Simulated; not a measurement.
# Energy of Al in a hypothetical β-Sn-type structure (space group No. 141) less that of fcc Al, by level of theory

No measured value is used here.

```csv
level (code),value (meV/atom)
PBE,280
PBEsol,303
PBE-D3(BJ),329
r²SCAN,___
```

Problem. Fill in the missing entries.

Solution. 
- r²SCAN, value (meV/atom): 369

Each level is taken at its own relaxed cell. The program's density-functional and Hartree–Fock values are scalar-relativistic unless marked +SOC, with PAW data made under PBE.
